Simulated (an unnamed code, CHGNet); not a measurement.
**How the lattice parameter a of chalcopyrite CdSnP2 moves with the method**

No measured value is used here.

| level (code) | value (Å) |
|---|---|
| CHGNet 0.3.0 | 5.985 |
| LDA (unnamed code) | 5.828 |
| BLYP (unnamed code) | ? |
| PBE (unnamed code) | ? |
| PBEsol+SOC (unnamed code) | 5.884 |
| RPBE (unnamed code) | 6.046 |
| PBE-D3(BJ) (unnamed code) | 5.905 |
| PBEsol-D3(BJ) (unnamed code) | 5.830 |
| rVV10 (unnamed code) | ? |
| r²SCAN (unnamed code) | 5.933 |
| r²SCAN+rVV10 (unnamed code) | ? |
| HSE06 (unnamed code) | 5.934 |

**Question.** What belongs in the gaps?

**Answer.** 
- BLYP (unnamed code), value (Å): 6.100
- PBE (unnamed code), value (Å): 5.979
- rVV10 (unnamed code), value (Å): 6.000
- r²SCAN+rVV10 (unnamed code), value (Å): 5.910

CHGNet 0.3.0, LDA, BLYP, PBE, PBEsol+SOC, RPBE, PBE-D3(BJ), PBEsol-D3(BJ), rVV10, r²SCAN, r²SCAN+rVV10, HSE06: the relaxation could not lower the start's symmetry, so the cell can be a saddle point above a distorted one. BLYP: the gap of the solid is closed in this run. Cutoffs and k meshes differ between the levels. The unnamed code's density-functional and Hartree–Fock values are scalar-relativistic unless marked +SOC, with PAW data made under PBE.

Machine-learned potentials (CHGNet 0.3.0) are trained on DFT data: a solid inside that data is no test of them.
